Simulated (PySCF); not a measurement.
Intended: CH4, charge -1, doublet, at the geometry of the source list (a state made from the parent by changing its charge; the spin is typed, not shown lowest) (in this run its highest filled SCF level lies above zero, so its values depend strongly on the basis, on diffuse functions most of all), MP2/pcseg-1 run with PySCF.

Here is a job for PySCF.
```python
from pyscf import gto, scf, mp

mol = gto.Mole()
mol.atom = '''
C 
H  1 1.081399
H  1 1.081366 2 1.910722
H  1 1.081328 3 109.469059 2 -119.998803
H  1 1.081356 4 109.473244 3 119.996670
'''
mol.basis = 'pcseg-1'
mol.charge = -1
mol.spin = 1
mol.verbose = 4
mol.build()

mf = scf.UHF(mol)
mf.kernel()

pt = mp.MP2(mf)
pt.kernel()
print('E(MP2) = %.10f' % pt.e_tot)
```

The log (banner, timings and long lists left out):

```
PySCF version 2.14.0

[INPUT] verbose = 4
[INPUT] num. atoms = 5
[INPUT] num. electrons = 11
[INPUT] charge = -1
[INPUT] spin (= nelec alpha-beta = 2S) = 1
[INPUT] symmetry False subgroup None
[INPUT] Mole.unit = angstrom
[INPUT] Symbol           X                Y                Z      unit          X                Y                Z       unit  Magmom
[INPUT]  1 C      0.000000000000   0.000000000000   0.000000000000 AA    0.000000000000   0.000000000000   0.000000000000 Bohr   0.0
[INPUT]  2 H      1.081399000000   0.000000000000   0.000000000000 AA    2.043547941379   0.000000000000   0.000000000000 Bohr   0.0
[INPUT]  3 H      1.080764753988   0.000000000000   0.036055131314 AA    2.042349390120   0.000000000000   0.068134323568 Bohr   0.0
[INPUT]  4 H     -0.377199383013   0.882923040300   0.497431175085 AA   -0.712803528249   1.668482735235   0.940008686731 Bohr   0.0
[INPUT]  5 H     -0.377201990643  -0.882923097382   0.497489960804 AA   -0.712808455956  -1.668482843104   0.940119775641 Bohr   0.0

nuclear repulsion = 27.9142162502471
number of shells = 11
number of NR pGTOs = 53
number of NR cGTOs = 34
basis = pcseg-1
ecp = {}

******** <class 'pyscf.scf.uhf.UHF'> ********
method = UHF
initial guess = minao
damping factor = 0
level_shift factor = 0
DIIS = <class 'pyscf.scf.diis.CDIIS'>
diis_start_cycle = 1
diis_space = 8
diis_damp = 0
SCF conv_tol = 1e-09
SCF conv_tol_grad = None
SCF max_cycles = 50
direct_scf = True
direct_scf_tol = 1e-13
number electrons alpha = 6  beta = 5
Set gradient conv threshold to 3.16228e-05
init E= -27.1885423055694

cycle= 1 E= -26.6187688472359  delta_E= 0.57  |g|= 0.221  |ddm|= 29.4
cycle= 2 E= -26.6548242699313  delta_E= -0.0361  |g|= 0.0961  |ddm|= 23.7
cycle= 3 E= -26.6615943803134  delta_E= -0.00677  |g|= 0.0314  |ddm|= 14.2
cycle= 4 E= -26.6645907831398  delta_E= -0.003  |g|= 0.0178  |ddm|= 6.82
cycle= 5 E= -26.666214798518  delta_E= -0.00162  |g|= 0.00933  |ddm|= 9.16
cycle= 6 E= -26.6667887674551  delta_E= -0.000574  |g|= 0.00338  |ddm|= 14.1
cycle= 7 E= -26.6668355097911  delta_E= -4.67e-05  |g|= 0.00127  |ddm|= 7.58
cycle= 8 E= -26.666841548955  delta_E= -6.04e-06  |g|= 0.000665  |ddm|= 2.57
cycle= 9 E= -26.6668440651186  delta_E= -2.52e-06  |g|= 0.000316  |ddm|= 1.24
cycle= 10 E= -26.6668448305924  delta_E= -7.65e-07  |g|= 0.000151  |ddm|= 0.624
cycle= 11 E= -26.6668450028087  delta_E= -1.72e-07  |g|= 6.59e-05  |ddm|= 0.222
cycle= 12 E= -26.6668450281494  delta_E= -2.53e-08  |g|= 2.79e-05  |ddm|= 0.0259
cycle= 13 E= -26.6668450323682  delta_E= -4.22e-09  |g|= 6.08e-06  |ddm|= 0.0195
cycle= 14 E= -26.6668450324526  delta_E= -8.44e-11  |g|= 1.95e-06  |ddm|= 0.00558
Extra cycle  E= -26.6668450324634  delta_E= -1.08e-11  |g|= 1.29e-06  |ddm|= 0.000734
converged SCF energy = -26.6668450324634  <S^2> = 0.75321326  2S+1 = 2.0032107

******** <class 'pyscf.mp.ump2.UMP2'> ********
nocc = (np.int64(6), np.int64(5)), nmo = (34, 34)
E(UMP2) = -26.8338890234582  E_corr = -0.167043990994711
E(SCS-UMP2) = -26.8366178329611  E_corr = -0.169772800497614
E_corr(same-spin) = -0.0353999869569687
E_corr(oppo-spin) = -0.131644004037743
E(MP2) = -26.8338890235
```

Why isn't this the intended calculation, and what should change?

The angle in row 3 of the Z-matrix is in radians. The run ends without an error, but with the wrong result: -26.83389 Eh against -40.20163 Eh for the correct input (13.37 Eh). Signs: nuclear repulsion 27.91 Eh in place of 13.54 Eh; MP2 correlation energy -0.1670 Eh in place of -0.1783 Eh. Mend: give it in degrees.
```diff
 H  1 1.081399
-H  1 1.081366 2 1.910722
+H  1 1.081366 2 109.476304
 H  1 1.081328 3 109.469059 2 -119.998803
```
